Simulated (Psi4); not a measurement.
# BH2 (boron dihydride): UHF/STO-3G

Aim: the vertical ionisation energy of BH2 (boron dihydride) at UHF/STO-3G, from 2 runs. 

The results are computed with Psi4 1.11.

1 further run of the same task is left out (set aside as unsound or not needed).

**1. The system as given**

BH2: 3 atoms, total charge 0, spin state doublet. SMILES: `[BH2]`. Geometry: relaxed at PBE0-D4/def2-TZVP.

Bond lengths: B1–H2 1.191 Å, B1–H3 1.191 Å. Angles: H2–B1–H3 129.4°.

**2. A single-point energy at UHF/STO-3G**

bh2.in reads:

```
memory 2200 MB

molecule molecule1 {
  0 2
  B
  H 1 R2
  H 1 R3 2 A3

  R2 = 1.191276
  R3 = 1.191277
  A3 = 129.39731
  units angstrom
  symmetry c1
}

set globals {
  reference     uhf
  puream        true
  e_convergence 1e-09
  d_convergence 1e-08
  scf_type      pk
  maxiter       100
}

result, w = energy('hf/STO-3G', return_wfn=True)
oeprop(w, 'MAYER_INDICES', 'LOWDIN_CHARGES', 'DIPOLE', title='HF')
```

Command:

```
psi4 -n 1 bh2.in bh2.out
```

bh2.out:

```text
Psi4 1.11 release

   => Loading Basis Set <=

    Name: STO-3G
    Role: ORBITAL
    Keyword: BASIS

         ---------------------------------------------------------
                                   SCF
                              UHF Reference
                        1 Threads,   2098 MiB Core
         ---------------------------------------------------------

  ==> Geometry <==

    Molecular point group: c1
    Full point group: Cs

    Geometry (in Angstrom), charge = 0, multiplicity = 2:

       Center              X                  Y                   Z               Mass
    ------------   -----------------  -----------------  -----------------  -----------------
         B            0.071230859003     0.033672641189     0.000000000000    11.009305360000
         H            0.071230859003    -1.157603358811     0.000000000000     1.007825032230
         H           -0.849344373497     0.789769283183     0.000000000000     1.007825032230

  Running in c1 symmetry.

  Rotational constants: A =     38.17210  B =      7.21024  C =      6.06469 [cm^-1]
  Rotational constants: A = 1144370.64446  B = 216157.53463  C = 181814.93115 [MHz]
  Nuclear repulsion =    4.687774114659945

  Charge       = 0
  Multiplicity = 2
  Electrons    = 7
  Nalpha       = 4
  Nbeta        = 3

  ==> Algorithm <==

  SCF Algorithm Type is PK.
  DIIS enabled.
  MOM disabled.
  Fractional occupation disabled.
  Guess Type is SAD.
  Energy threshold   = 1.00e-09
  Density threshold  = 1.00e-08
  Integral threshold = 1.00e-12

  ==> Primary Basis <==

  Basis Set: STO-3G
    Blend: STO-3G
    Number of shells: 5
    Number of basis functions: 7
    Number of Cartesian functions: 7
    Spherical Harmonics?: true
    Max angular momentum: 1

  ==> Integral Setup <==

  Using in-core PK algorithm.
   Calculation information:
      Number of atoms:                   3
      Number of AO shells:               5
      Number of primitives:             15
      Number of atomic orbitals:         7
      Number of basis functions:         7

      Integral cutoff                 1.00e-12
      Number of threads:                 1

  Performing in-core PK
  Using 812 doubles for integral storage.
  We computed 120 shell quartets total.
  Whereas there are 120 unique shell quartets.

  ==> DiskJK: Disk-Based J/K Matrices <==

    J tasked:                  Yes
    K tasked:                  Yes
    wK tasked:                  No
    Memory [MiB]:             1573
    Schwarz Cutoff:          1E-12

  Minimum eigenvalue in the overlap matrix is 2.9036373282E-01.
  Reciprocal condition number of the overlap matrix is 1.5700546333E-01.
    Using symmetric orthogonalization.

  ==> Pre-Iterations <==

  SCF Guess: Superposition of Atomic Densities via on-the-fly atomic UHF (no occupation information).

   -------------------------
    Irrep   Nso     Nmo
   -------------------------
     A          7       7
   -------------------------
    Total       7       7
   -------------------------

  ==> Iterations <==

                        Total Energy        Delta E     RMS |[F,P]|

   @UHF iter SAD:   -24.29804234406483   -2.42980e+01   0.00000e+00
   @UHF iter   1:   -25.40239302030898   -1.10435e+00   1.17346e-02 DIIS/ADIIS
   @UHF iter   2:   -25.40805802035162   -5.66500e-03   1.80672e-03 DIIS/ADIIS
   @UHF iter   3:   -25.40828518402712   -2.27164e-04   9.39730e-04 DIIS/ADIIS
   @UHF iter   4:   -25.40837665900617   -9.14750e-05   2.29214e-04 DIIS/ADIIS
   @UHF iter   5:   -25.40838163898446   -4.97998e-06   5.41400e-05 DIIS
   @UHF iter   6:   -25.40838190994440   -2.70960e-07   7.64950e-06 DIIS
   @UHF iter   7:   -25.40838191491571   -4.97131e-09   8.31421e-07 DIIS
   @UHF iter   8:   -25.40838191496899   -5.32800e-11   4.60277e-08 DIIS
   @UHF iter   9:   -25.40838191496909   -1.03029e-13   5.34891e-09 DIIS
  Energy and wave function converged.

  ==> Post-Iterations <==

   @Spin Contamination Metric:   1.784391269E-03
   @S^2 Expected:                7.500000000E-01
   @S^2 Observed:                7.517843913E-01
   @S   Expected:                5.000000000E-01
   @S   Observed:                5.000000000E-01

    Orbital Energies [Eh]
    ---------------------

    Alpha Occupied:

       1A     -7.376291     2A     -0.639183     3A     -0.467505
       4A     -0.294224

    Alpha Virtual:

       5A      0.241032     6A      0.666371     7A      0.796216

    Beta Occupied:

       1A     -7.345131     2A     -0.582144     3A     -0.449181

    Beta Virtual:

       4A      0.293541     5A      0.315970     6A      0.685571
       7A      0.850170

    Final Occupation by Irrep:
              A
    DOCC [     3 ]
    SOCC [     1 ]
    NA   [     4 ]
    NB   [     3 ]

  @UHF Final Energy:   -25.40838191496909

   => Energetics <=

    Nuclear Repulsion Energy =              4.6877741146599448
    One-Electron Energy =                 -43.0386530193961363
    Two-Electron Energy =                  12.9424969897670969
    Total Energy =                        -25.4083819149690946

  UHF NO Occupations:
  HONO-2 :    2  A 1.9996515
  HONO-1 :    3  A 1.9994561
  HONO-0 :    4  A 1.0000000
  LUNO+0 :    5  A 0.0005439
  LUNO+1 :    6  A 0.0003485
  LUNO+2 :    7  A -0.0000000

Computation Completed

Properties will be evaluated at   0.000000,   0.000000,   0.000000 [a0]

Properties computed using the SCF density matrix

 Multipole Moments:

 ------------------------------------------------------------------------------------
     Multipole            Electronic (a.u.)      Nuclear  (a.u.)        Total (a.u.)
 ------------------------------------------------------------------------------------

 L = 1.  Multiply by 2.5417464519 to convert [e a0] to [Debye]
 Dipole X            :          0.8449952           -0.7973874            0.0476079
 Dipole Y            :          0.3994506           -0.3769453            0.0225053
 Dipole Z            :         -0.0000000            0.0000000           -0.0000000
 Magnitude           :                                                    0.0526593

 ------------------------------------------------------------------------------------

	total time  =          1 seconds =       0.02 minutes

Properties will be evaluated at   0.000000,   0.000000,   0.000000 [a0]

Properties computed using the HF density matrix

 Multipole Moments:

 ------------------------------------------------------------------------------------
     Multipole            Electronic (a.u.)      Nuclear  (a.u.)        Total (a.u.)
 ------------------------------------------------------------------------------------

 L = 1.  Multiply by 2.5417464519 to convert [e a0] to [Debye]
 Dipole X            :          0.8449952           -0.7973874            0.0476079
 Dipole Y            :          0.3994506           -0.3769453            0.0225053
 Dipole Z            :         -0.0000000            0.0000000           -0.0000000
 Magnitude           :                                                    0.0526593

 ------------------------------------------------------------------------------------
  Lowdin Charges: (a.u.)
   Center  Symbol    Alpha    Beta     Spin     Total
       1     B     2.95623  1.91631  1.03992  0.12746
       2     H     0.52189  0.54185 -0.01996 -0.06373
       3     H     0.52189  0.54185 -0.01996 -0.06373

  Total alpha =  4.00000, Total beta =  3.00000, Total charge =  0.00000

  Mayer Bond Indices:

  Total Bond Index:
  Irrep: 1 Size: 3 x 3

                 1                   2                   3

    1     0.00000000000000     0.99001041799252     0.99001041097826
    2     0.99001041799252     0.00000000000000     0.00369853196858
    3     0.99001041097826     0.00369853196858     0.00000000000000

  Alpha Contribution:
  Irrep: 1 Size: 3 x 3

                 1                   2                   3

    1     0.00000000000000     0.49799239640746     0.49799239528638
    2     0.49799239640746     0.00000000000000     0.00096789103787
    3     0.49799239528638     0.00096789103787     0.00000000000000

  Beta Contribution:
  Irrep: 1 Size: 3 x 3

                 1                   2                   3

    1     0.00000000000000     0.49201802158506     0.49201801569187
    2     0.49201802158506     0.00000000000000     0.00273064093071
    3     0.49201801569187     0.00273064093071     0.00000000000000

  Atomic Valences:

 #  #
 Irrep: 1
      1:    1.980020828970774
      2:    0.993708949961091
      3:    0.993708942946834

    Psi4 run time: 0:00:01.51
```

Wall time 4.5 s (1 thread of Intel Xeon at 2.50GHz (Skylake/Cascade Lake), shared host); peak memory 0.18 GiB.

**3. The singlet cation, same level**

bh2.json reads:

```json
{
  "schema_name": "qcschema_input",
  "schema_version": 1,
  "molecule": {
    "schema_name": "qcschema_molecule",
    "schema_version": 2,
    "symbols": ["B", "H", "H"],
    "geometry": [0.5009097, -0.31683148, 0.24515417, 0.55193231, 1.91792084, 0.51183232, -1.05286091, -1.60108936, -0.75700539],
    "molecular_charge": 1,
    "molecular_multiplicity": 1,
    "fix_symmetry": "c1",
    "fix_com": true,
    "fix_orientation": true
  },
  "driver": "energy",
  "model": {
    "method": "hf",
    "basis": "STO-3G"
  },
  "keywords": {
    "puream": true,
    "e_convergence": 1e-09,
    "d_convergence": 1e-08,
    "scf_type": "pk",
    "scf_properties": ["WIBERG_LOWDIN_INDICES", "MAYER_INDICES", "LOWDIN_CHARGES"]
  }
}
```

Command:

```
psi4 --qcschema bh2.json -n 1 --memory 2200MB
```

stdout:

```text
Psi4 1.11 release

   => Loading Basis Set <=

    Name: STO-3G
    Role: ORBITAL
    Keyword: BASIS

         ---------------------------------------------------------
                                   SCF
                              RHF Reference
                        1 Threads,   2098 MiB Core
         ---------------------------------------------------------

  ==> Geometry <==

    Molecular point group: c1
    Full point group: C1

    Geometry (in Bohr), charge = 1, multiplicity = 1:

       Center              X                  Y                   Z               Mass
    ------------   -----------------  -----------------  -----------------  -----------------
         B            0.500909700000    -0.316831480000     0.245154170000    11.009305360000
         H            0.551932310000     1.917920840000     0.511832320000     1.007825032230
         H           -1.052860910000    -1.601089360000    -0.757005390000     1.007825032230

  Running in c1 symmetry.

  Rotational constants: A =     12.70981  B =      7.21024  C =      4.60043 [cm^-1]
  Rotational constants: A = 381030.47548  B = 216157.45653  C = 137917.35235 [MHz]
  Nuclear repulsion =    4.687773208716163

  Charge       = 1
  Multiplicity = 1
  Electrons    = 6
  Nalpha       = 3
  Nbeta        = 3

  ==> Algorithm <==

  SCF Algorithm Type is PK.
  DIIS enabled.
  MOM disabled.
  Fractional occupation disabled.
  Guess Type is SAD.
  Energy threshold   = 1.00e-09
  Density threshold  = 1.00e-08
  Integral threshold = 1.00e-12

  ==> Primary Basis <==

  Basis Set: STO-3G
    Blend: STO-3G
    Number of shells: 5
    Number of basis functions: 7
    Number of Cartesian functions: 7
    Spherical Harmonics?: true
    Max angular momentum: 1

  ==> Integral Setup <==

  Using in-core PK algorithm.
   Calculation information:
      Number of atoms:                   3
      Number of AO shells:               5
      Number of primitives:             15
      Number of atomic orbitals:         7
      Number of basis functions:         7

      Integral cutoff                 1.00e-12
      Number of threads:                 1

  Performing in-core PK
  Using 812 doubles for integral storage.
  We computed 120 shell quartets total.
  Whereas there are 120 unique shell quartets.

  ==> DiskJK: Disk-Based J/K Matrices <==

    J tasked:                  Yes
    K tasked:                  Yes
    wK tasked:                  No
    Memory [MiB]:             1573
    Schwarz Cutoff:          1E-12

  Minimum eigenvalue in the overlap matrix is 2.9036385683E-01.
  Reciprocal condition number of the overlap matrix is 1.5700554762E-01.
    Using symmetric orthogonalization.

  ==> Pre-Iterations <==

  SCF Guess: Superposition of Atomic Densities via on-the-fly atomic UHF (no occupation information).

   -------------------------
    Irrep   Nso     Nmo
   -------------------------
     A          7       7
   -------------------------
    Total       7       7
   -------------------------

  ==> Iterations <==

                        Total Energy        Delta E     RMS |[F,P]|

   @RHF iter SAD:   -24.29804214539023   -2.42980e+01   0.00000e+00
   @RHF iter   1:   -25.08238638731457   -7.84344e-01   3.62962e-02 ADIIS/DIIS
   @RHF iter   2:   -25.13946674405198   -5.70804e-02   1.88462e-03 ADIIS/DIIS
   @RHF iter   3:   -25.13965523846309   -1.88494e-04   3.94979e-04 ADIIS/DIIS
   @RHF iter   4:   -25.13966741483226   -1.21764e-05   8.57436e-05 DIIS
   @RHF iter   5:   -25.13966804960169   -6.34769e-07   2.47643e-06 DIIS
   @RHF iter   6:   -25.13966804989294   -2.91255e-10   1.35470e-07 DIIS
   @RHF iter   7:   -25.13966804989381   -8.70415e-13   5.59055e-09 DIIS
  Energy and wave function converged.

  ==> Post-Iterations <==

    Orbital Energies [Eh]
    ---------------------

    Doubly Occupied:

       1A     -7.953147     2A     -1.003560     3A     -0.865588

    Virtual:

       4A     -0.239413     5A     -0.179500     6A      0.275802
       7A      0.384247

    Final Occupation by Irrep:
              A
    DOCC [     3 ]
    NA   [     3 ]
    NB   [     3 ]

  @RHF Final Energy:   -25.13966804989381

   => Energetics <=

    Nuclear Repulsion Energy =              4.6877732087161625
    One-Electron Energy =                 -40.0102947563830895
    Two-Electron Energy =                  10.1828534977731078
    Total Energy =                        -25.1396680498938139

Computation Completed

Properties will be evaluated at   0.000000,   0.000000,   0.000000 [a0]

Properties computed using the SCF density matrix

 Multipole Moments:

 ------------------------------------------------------------------------------------
     Multipole            Electronic (a.u.)      Nuclear  (a.u.)        Total (a.u.)
 ------------------------------------------------------------------------------------

 L = 1.  Multiply by 2.5417464519 to convert [e a0] to [Debye]
 Dipole X            :         -1.3559830            2.0036199            0.6476369
 Dipole Y            :          0.8576882           -1.2673259           -0.4096377
 Dipole Z            :         -0.6636318            0.9805978            0.3169659
 Magnitude           :                                                    0.8292792

 ------------------------------------------------------------------------------------
  Lowdin Charges: (a.u.)
   Center  Symbol    Alpha    Beta     Spin     Total
       1     B     2.09981  2.09981  0.00000  0.80038
       2     H     0.45009  0.45009  0.00000  0.09981
       3     H     0.45009  0.45009  0.00000  0.09981

  Total alpha =  3.00000, Total beta =  3.00000, Total charge =  1.00000

  Mayer Bond Indices:

  Irrep: 1 Size: 3 x 3

                 1                   2                   3

    1     0.00000000000000     0.97525217820436     0.97525212329138
    2     0.97525217820436     0.00000000000000     0.00424271012349
    3     0.97525212329138     0.00424271012349     0.00000000000000

  Atomic Valences:

 #  #
 Irrep: 1
      1:    1.950504301495734
      2:    0.979494888327851
      3:    0.979494833414872

  Wiberg Bond Indices using Orthogonal Lowdin Orbitals:

  Irrep: 1 Size: 3 x 3

                 1                   2                   3

    1     0.00000000000000     0.98951663465562     0.98951659198863
    2     0.98951663465562     0.00000000000000     0.00052128558535
    3     0.98951659198863     0.00052128558535     0.00000000000000

  Atomic Valences:

 #  #
 Irrep: 1
      1:    1.979033226644250
      2:    0.990037920240978
      3:    0.990037877573981

	total time  =          1 seconds =       0.02 minutes

    Psi4 run time: 0:00:01.32
```

The result, in JSON:

```text
{
 "driver": "energy",
 "model": {
  "method": "hf",
  "basis": "STO-3G"
 },
 "success": true,
 "return_result": -25.139668049893814,
 "properties": {
  "calcinfo_nbasis": 7,
  "calcinfo_nmo": 7,
  "calcinfo_nalpha": 3,
  "calcinfo_nbeta": 3,
  "calcinfo_natom": 3,
  "nuclear_repulsion_energy": 4.6877732087161625,
  "return_energy": -25.139668049893814,
  "scf_one_electron_energy": -40.01029475638309,
  "scf_two_electron_energy": 10.182853497773108,
  "scf_dipole_moment": [0.6476368728633564, -0.4096376795131407, 0.31696594729158756],
  "scf_total_energy": -25.139668049893814,
  "scf_iterations": 7
 }
}
```

Wall time 4.5 s (1 thread of Intel Xeon at 2.50GHz (Skylake/Cascade Lake), shared host); peak memory 0.18 GiB.

**4. What came out**

Level: UHF/STO-3G.

```
                                          quantity         value
                         doublet BH2: total energy  -25.40838 Eh
                        doublet BH2: dipole moment        0.13 D
   doublet BH2: HOMO energy (highest over α and β)      -8.01 eV
    doublet BH2: LUMO energy (lowest over α and β)       6.56 eV
                                 doublet BH2: ⟨S²⟩         0.752
                      singlet cation: total energy  -25.13967 Eh
                       singlet cation: HOMO energy     -23.55 eV
                       singlet cation: LUMO energy      -6.51 eV
                     singlet cation: HOMO–LUMO gap      17.04 eV
vertical ionisation energy (to the singlet cation)      7.312 eV
```

Removing an electron at fixed nuclei costs 7.31 eV (169 kcal/mol). In a minimal basis such a difference can be off by several eV, whatever the method.
